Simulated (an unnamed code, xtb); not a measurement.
**C4H5ClO: which of two isomers lies lower**

We compare X, `O=C1CC(Cl)C1`, a singlet, with Y, `CC(=O)/C=C\Cl`, a singlet. Both are isolated molecules in the gas phase, relaxed with B3LYP-D3(BJ)/def2-SVP, each in the lowest conformer that the search found.

Task: Estimate which is lower in electronic energy at CCSD(T)/def2-SVP + ΔMP2/def2-TZVPP, and by roughly how much.

Result: The CCSD(T)/def2-SVP + ΔMP2/def2-TZVPP calculation puts structure Y lower, by 2.4 kcal/mol.

The same difference at several levels:

```json
{"level": "GFN2-xTB", "geometry": "GFN2-xTB", "E(Y) − E(X) (kcal/mol)": "+10.8", "departure from the last row (kcal/mol)": "+13.1", "job, with rough time for the two": "optimisation"}
{"level": "HF/STO-3G", "geometry": "GFN2-xTB", "E(Y) − E(X) (kcal/mol)": "+27.0", "departure from the last row (kcal/mol)": "+29.3", "job, with rough time for the two": "single point, 0.32 s"}
{"level": "r2SCAN-D4/def2-SVP", "geometry": "GFN2-xTB", "E(Y) − E(X) (kcal/mol)": "−2.0", "departure from the last row (kcal/mol)": "+0.4", "job, with rough time for the two": "single point, 3.5 s"}
{"level": "B3LYP-D3(BJ)/def2-SVP", "geometry": "B3LYP-D3(BJ)/def2-SVP", "E(Y) − E(X) (kcal/mol)": "−3.9", "departure from the last row (kcal/mol)": "−1.6", "job, with rough time for the two": "optimisation, 32 s"}
{"level": "HF/def2-SVP", "geometry": "B3LYP-D3(BJ)/def2-SVP", "E(Y) − E(X) (kcal/mol)": "−2.5", "departure from the last row (kcal/mol)": "−0.1", "job, with rough time for the two": "part of the CCSD(T) run"}
{"level": "MP2/def2-SVP", "geometry": "B3LYP-D3(BJ)/def2-SVP", "E(Y) − E(X) (kcal/mol)": "−1.3", "departure from the last row (kcal/mol)": "+1.1", "job, with rough time for the two": "part of the CCSD(T) run"}
{"level": "CCSD(T)/def2-SVP", "geometry": "B3LYP-D3(BJ)/def2-SVP", "E(Y) − E(X) (kcal/mol)": "−2.9", "departure from the last row (kcal/mol)": "−0.6", "job, with rough time for the two": "single point"}
{"level": "CCSD(T)/def2-SVP + ΔMP2/def2-TZVPP", "geometry": "B3LYP-D3(BJ)/def2-SVP", "E(Y) − E(X) (kcal/mol)": "−2.4", "departure from the last row (kcal/mol)": "", "job, with rough time for the two": "single point, 38 s"}
```

As drawn, Y has 1 C=C in place of 2 C–C. Structure X has a 4-membered ring, Y no ring.

GFN2-xTB, HF/STO-3G put the two in the other order. The largest departure from CCSD(T)/def2-SVP + ΔMP2/def2-TZVPP is that of HF/STO-3G, 29.3 kcal/mol. The last row adds to CCSD(T) the change of the MP2 difference between the two basis sets, here +0.6 kcal/mol.

With thermal terms from frequencies at re-optimised GFN2-xTB minima (ideal gas, soft modes damped towards free rotors, one conformer each, 298.15 K, 1 atm): on the last row, ΔE + ΔZPE = −3.3, ΔH = −2.7, ΔG = −3.9 kcal/mol.

The correlated steps freeze 10 core orbitals. Codes used: unnamed code, xtb 6.7.1; the last row on 2 threads of Arm Neoverse V2 on a shared host.
